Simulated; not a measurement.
Final energies of methyl formate in kcal/mol relative to the state "singlet", each level at its own relaxed geometry (unnamed code in def2-TZVP; open shells unrestricted; singlets unrestricted at r2SCAN, unrestricted at B3LYP (VWN5), unrestricted at PBE0). Multiplicity 5 is not shown (unconverged, doubtful, dissociated or too high). An optimiser finds the nearest stationary point, so a lower structure may exist.

The multiplicity alone is fixed; the levels may sit in different spatial states of the open shells.

The structure taken as zero, at PBE0/def2-TZVP:

```xyz
8

C     -1.0102    -0.1760     0.0571
O      0.3051    -0.7039     0.2284
C      1.2961     0.1399    -0.0453
O      1.1702     1.2712    -0.4122
H     -1.1661     0.1310    -0.9778
H     -1.6903    -0.9816     0.3229
H     -1.1635     0.6854     0.7081
H      2.2586    -0.3661     0.1188
```
Charge 0, spin multiplicity 1.

```csv
state,ends at PBE0 as,r2SCAN,B3LYP (VWN5),PBE0
triplet,bonds of the start (C1),95.3,98.2,…
singlet,bonds of the start (Cs),0.0,0.0,0.0
```

Estimate the withheld PBE0 energies.


- triplet, PBE0: 97.4
